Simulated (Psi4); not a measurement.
# C2H5N (aziridine): M06-L/cc-pVTZ (density fitting, sweep point 2)

Aim: the energy change on altering one bond length of C2H5N (aziridine) at M06-L/cc-pVTZ (density fitting, sweep point 2), from 2 runs. 

The calculation is run with Psi4 1.11.

**1. The molecule**

C2H5N has 8 atoms, charge 0, and is taken as a singlet. As SMILES, `C1CN1`. Geometry: relaxed at PBE0-D4/def2-TZVP.

Bond lengths: C1–C2 1.474 Å, C1–N3 1.458 Å, C2–N3 1.458 Å, C1–H4 1.085 Å, C1–H5 1.084 Å, C2–H6 1.084 Å, C2–H7 1.085 Å, N3–H8 1.013 Å. Some angles: C1–C2–N3 59.6°, C2–C1–N3 59.6°, C1–N3–C2 60.7°, C1–C2–H6 119.8°, C1–C2–H7 117.8°, N3–C2–H6 114.9°, N3–C2–H7 118.8°, C2–C1–H4 117.8°, C2–C1–H5 119.8°, N3–C1–H4 118.8°.

**2. The energy at M06-L/cc-pVTZ (density fitting, sweep point 2)**

Input file run.py:

```python
import psi4

psi4.set_memory(1600000000)
psi4.set_num_threads(1)
psi4.set_output_file('run.log', False)

m = psi4.geometry("""
C     -0.441950     0.372860    -0.526630
C      0.701820     0.041300     0.342680
N     -0.646410    -0.379240     0.705850
H     -0.523890    -0.146250    -1.476300
H     -0.850360     1.377350    -0.521460
H      1.130680     0.803020     0.984310
H      1.406100    -0.705720    -0.009460
H     -0.775990    -1.363310     0.501020
units angstrom
symmetry c1
""")

psi4.set_options({
    'basis': 'cc-pVTZ',
    'puream': True,
    'scf_type': 'df',
    'dft_radial_points': 99,
    'dft_spherical_points': 590,
})

E = psi4.energy("m06-l", molecule=m)
print('E =', round(E, 9))
for k, v in sorted(psi4.core.scalar_variables().items()):
    print(f'{k:45s} {v:18.10f}')
```

Command:

```bash
$ python run.py
```

run.log:

```text
[...]
  Running in c1 symmetry.
[...]
  Nuclear repulsion =   76.577779518895539
[...]
  Multiplicity = 1
[...]
  Nalpha       = 12
  Nbeta        = 12
[...]
    Number of basis functions: 160
[...]
   @DF-RKS iter   1:  -133.61985835326402   -4.41469e-02   5.02728e-03 DIIS/ADIIS
[...]
   @DF-RKS iter   9:  -133.95398273018924   -1.57078e-08   1.62869e-07 DIIS
[...]
    Orbital Energies [Eh]
    ---------------------
    Doubly Occupied:
       1A    -14.172418     2A    -10.073700     3A    -10.073498
       4A     -0.923221     5A     -0.623063     6A     -0.577024
       7A     -0.483655     8A     -0.432302     9A     -0.337357
      10A     -0.313289    11A     -0.302299    12A     -0.218778
[...]
  @DF-RKS Final Energy:  -133.95398273018924
   => Energetics <=
    Nuclear Repulsion Energy =             76.5777795188955395
    One-Electron Energy =                -331.1496172984349755
    Two-Electron Energy =                 140.2739323077535403
    DFT Exchange-Correlation Energy =     -19.6560772584033536
    Empirical Dispersion Energy =           0.0000000000000000
    VV10 Nonlocal Energy =                  0.0000000000000000
    Total Energy =                       -133.9539827301892387
[...]
 Multipole Moments:
 ------------------------------------------------------------------------------------
     Multipole            Electronic (a.u.)      Nuclear  (a.u.)        Total (a.u.)
 ------------------------------------------------------------------------------------
 L = 1.  Multiply by 2.5417464519 to convert [e a0] to [Debye]
 Dipole X            :         -0.6713765            0.9675909            0.2962144
 Dipole Y            :         -0.2560222            0.0092730           -0.2467493
 Dipole Z            :          0.7856991           -1.2695430           -0.4838438
 Magnitude           :                                                    0.6186542
[...]
```

On the terminal:

```text
E = -133.95398273
CURRENT ENERGY                                   -133.9539827302
CURRENT REFERENCE ENERGY                         -133.9539827302
DD SOLVATION ENERGY                                 0.0000000000
DFT FUNCTIONAL TOTAL ENERGY                      -133.9539827302
DFT TOTAL ENERGY                                 -133.9539827302
DFT VV10 ENERGY                                     0.0000000000
DFT XC ENERGY                                     -19.6560772584
GRID ELECTRONS ALPHA                               11.9999992899
GRID ELECTRONS BETA                                11.9999992899
GRID ELECTRONS TOTAL                               23.9999985799
NUCLEAR REPULSION ENERGY                           76.5777795189
ONE-ELECTRON ENERGY                              -331.1496172984
PCM POLARIZATION ENERGY                             0.0000000000
PE ENERGY                                           0.0000000000
SCF ITERATION ENERGY                             -133.9539827302
SCF ITERATIONS                                      9.0000000000
SCF TOTAL ENERGY                                 -133.9539827302
TWO-ELECTRON ENERGY                               140.2739323078
XC GRID RADIAL POINTS                              99.0000000000
XC GRID SPHERICAL POINTS                          590.0000000000
XC GRID TOTAL POINTS                           442715.0000000000
```

It took 55 s on 1 thread of Intel Xeon Platinum 8488C (Sapphire Rapids), shared host; peak memory 1.2 GiB.

**3. The distorted shape, same level**

Input file calc.py:

```python
import psi4

psi4.set_memory(1600000000)
psi4.set_num_threads(1)
psi4.core.set_output_file('c2h5n.out', False)

m = psi4.geometry("""
0 1
C     -0.656367    -0.007976    -0.847425
C      0.487403    -0.339536     0.021885
N     -0.860827    -0.760076     0.385055
H     -0.738307    -0.527086    -1.797095
H     -1.064777     0.996514    -0.842255
H      1.130680     0.803020     0.984310
H      1.191683    -1.086556    -0.330255
H     -0.990407    -1.744146     0.180225
symmetry c1
""")

psi4.set_options({
    'reference': 'rks',
    'puream': True,
    'scf_type': 'df',
    'dft_radial_points': 99,
    'dft_spherical_points': 590,
})

E, wfn = psi4.energy("m06-l/cc-pVTZ", return_wfn=True)
print(f'total energy {E:.8f} hartree = {E * 27.211386:.5f} eV')
```

Command:

```bash
$ python calc.py
```

c2h5n.out:

```text
[...]
  Running in c1 symmetry.
[...]
  Nuclear repulsion =   74.928109483174239
[...]
  Multiplicity = 1
[...]
  Nalpha       = 12
  Nbeta        = 12
[...]
    Number of basis functions: 160
[...]
   @DF-RKS iter   1:  -133.47786564227818   -2.91843e-02   5.33460e-03 DIIS/ADIIS
[...]
   @DF-RKS iter  10:  -133.87808421789310   -2.83286e-08   1.80458e-07 DIIS
[...]
    Orbital Energies [Eh]
    ---------------------
    Doubly Occupied:
       1A    -14.185007     2A    -10.114068     3A    -10.081733
       4A     -0.932264     5A     -0.625356     6A     -0.565530
       7A     -0.492072     8A     -0.412018     9A     -0.329159
      10A     -0.309254    11A     -0.294131    12A     -0.224460
[...]
  @DF-RKS Final Energy:  -133.87808421789310
   => Energetics <=
    Nuclear Repulsion Energy =             74.9281094831742394
    One-Electron Energy =                -327.7277538306146312
    Two-Electron Energy =                 138.4336829914669806
    DFT Exchange-Correlation Energy =     -19.5121228619196856
    Empirical Dispersion Energy =           0.0000000000000000
    VV10 Nonlocal Energy =                  0.0000000000000000
    Total Energy =                       -133.8780842178931039
[...]
 Multipole Moments:
 ------------------------------------------------------------------------------------
     Multipole            Electronic (a.u.)      Nuclear  (a.u.)        Total (a.u.)
 ------------------------------------------------------------------------------------
 L = 1.  Multiply by 2.5417464519 to convert [e a0] to [Debye]
 Dipole X            :         -1.0418673            1.1450819            0.1032146
 Dipole Y            :         -0.7399755            0.3245230           -0.4154525
 Dipole Z            :          0.3914878           -1.0039940           -0.6125062
 Magnitude           :                                                    0.7472736
[...]
```

The script printed:

```text
total energy -133.87808422 hartree = -3643.00823 eV
```

Wall time 71 s (1 thread of Intel Xeon Platinum 8488C (Sapphire Rapids), shared host); peak memory 1.3 GiB.

**4. Results**

At M06-L/cc-pVTZ (density fitting, sweep point 2):

```
                                                         quantity          value
                                        first shape: total energy  -133.95398 Eh
                                       first shape: dipole moment         1.57 D
                                         first shape: HOMO energy       -5.95 eV
                                         first shape: LUMO energy        1.14 eV
                                       first shape: HOMO–LUMO gap        7.10 eV
                                    distorted shape: total energy  -133.87808 Eh
                                   distorted shape: dipole moment         1.90 D
                                     distorted shape: HOMO energy       -6.11 eV
                                     distorted shape: LUMO energy       -0.72 eV
                                   distorted shape: HOMO–LUMO gap        5.39 eV
energy change with the C2–H6 bond stretched from 1.084 to 1.626 Å       2.065 eV
```

With the C2–H6 bond stretched from 1.084 to 1.626 Å the energy rises by 2.07 eV (48 kcal/mol). The first shape isn't relaxed at this level, so the change isn't measured from a minimum.
